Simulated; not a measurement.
Program: an electronic-structure code.

Input file:

```yaml
crystal:
  periodic: [false, false, false]
  atoms:
    - { symbol: B, position_ang: [0.0, 0.0, 0.0] }
    - { symbol: H, position_ang: [0.7099, 0.0, 1.1951] }
    - { symbol: O, position_ang: [1.6038, 0.0, 0.1408] }
    - { symbol: H, position_ang: [1.9037, -0.9519, -0.0141] }
    - { symbol: "N", position_ang: [-1.3423, 0.0, -0.775] }
    - { symbol: H, position_ang: [-2.0112, -0.8164, -0.6764] }
    - { symbol: H, position_ang: [-1.5914, 0.8164, -1.4036] }
basis:
  gaussian: { orbitals: def2-SVP }
hamiltonian:
  xc: b3lyp
  dispersion: d4
neb:
  order_check: false
  images: 7
  f_tol: 0.05
  max_iterations: 8
  final_atoms:
    - { symbol: B, position_ang: [0.0, 0.0, 0.0] }
    - { symbol: H, position_ang: [0.7099, 0.0, 1.1951] }
    - { symbol: O, position_ang: [1.6038, 0.0, 0.1408] }
    - { symbol: H, position_ang: [1.9037, -0.9519, -0.0141] }
    - { symbol: "N", position_ang: [-1.3423, 0.0, -0.775] }
    - { symbol: H, position_ang: [-2.0112, -0.8164, -0.6764] }
  initial_path: idpp
```

Run as:

```bash
$ dft run input.yaml --threads 1 --pin off --max-ram 2048MiB --backend cpu --events-out ev --progress --plain --runs-dir out
```

Question: What does the program answer?

Answer: The input was rejected before any iteration.

```
Error: invalid value for `neb.final_atoms`: lists 6 atoms but crystal.atoms has 7 — the final endpoint must contain the same atoms in the same order
```

The B3LYP-D4/def2-SVP path search behind this (7 atoms in its input) lasted 0.03 s of wall time on one thread of Arm Neoverse V1. The host was shared with other jobs. The program was a development build.
